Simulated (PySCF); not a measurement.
HCl, charge -1, doublet, at the geometry of the source list (a state made from the parent by changing its charge; the spin is typed, not shown lowest) (in this run its highest filled SCF level lies above zero, so its values depend strongly on the basis, on diffuse functions most of all). Base run: CAMB3LYP/6-31G* (PySCF).

PySCF was given this input:
```python
from pyscf import gto, scf, dft

mol = gto.M(
    atom='''
Cl    0.63810000    0.00000000    0.00000000
H    -0.63810000    0.00000000    0.00000000
''',
    basis='6-31g*',
    charge=-1,
    spin=1,
    verbose=4,
)

mf = dft.UKS(mol)
mf.xc = 'camb3lyp'
mf.kernel()
```

Variants of this job, named by their change:

```tsv
change	ΔE vs base (µEh)	SCF cycles	<S^2>
base	0.0	8	0.751
level_shift = 0.1 (with mf.max_cycle = 100)	0.0	9	0.751
init_guess = atom	0.0	7	0.751
diis_space = 4	0.0	8	0.751
diis = off; damp = 0.3 (with mf.diis_start_cycle = 200; with mf.max_cycle = 150)	0.0	12	0.751
damp = 0.5; diis_start_cycle = 5	0.0	10	0.751
DIIS = EDIIS	0.0	29	0.751
conv_tol = 1e-4	0.2	4	0.751
diis = off; damp = 0.6 (with mf.diis_start_cycle = 200; with mf.max_cycle = 150)	0.0	22	0.751
solver = newton	0.0	-	0.751
diis_space = 2	0.0	9	0.751
solver = newton; init_guess = 1e	0.0	-	0.751
conv_tol = 1e-7	0.0	7	0.751
```

Open shells are given as the SCF converged; they aren't shown to be the lowest states, and a large step between rows can be another state.
